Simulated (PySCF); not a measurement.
Gas-phase reaction: 3 C5H6 (cyclopentadiene) + C2H5OH ⇌ CH3CHO (ethanal) + 5 C3H4 (cyclic)

Computed with PySCF (xtb for GFN2) and rigid-rotor harmonic-oscillator thermochemistry at 1 bar. Table values come from the NASA 1993 polynomials. S°(298 K) at PBE0/def2-TZVP differs from the NASA 1993 table for C2H5OH (-11 J/mol/K); whether the harmonic model or the table's entry is off was not settled. † marks an energy on the PBE0/def2-TZVP geometry and frequencies; other levels use their own. All species are closed-shell singlets. No R ln 2 is added for the mirror-image form of C2H5OH. The harmonic model lacks anharmonicity and excited electronic states, which grow with temperature; levels with a mode under 35 cm⁻¹ are left out. Internal rotation in C2H5OH, CH3CHO (ethanal) is treated as a harmonic vibration of one conformer, which makes the entropy rough. The table's entry may be an old estimate for C5H6 (cyclopentadiene), C3H4 (cyclic) (not checked at source). Warning, point group unlike the PBE0 one: C5H6 (cyclopentadiene) (GFN2-xTB).

```tsv
level	ΔH°(298 K), kJ	minus table	ΔG°(2500 K), kJ
table	1051.3	-	115.2
BLYP/def2-TZVP†	977.5	-73.8	35.6
GFN2-xTB	1123.6	72.3	226.5
HF/def2-TZVP†	1039.2	-12.1	97.3
M06-2X/def2-TZVP†	995.3	-56.0	53.4
PBE/def2-SVP	1035.3	-16.0	94.8
```
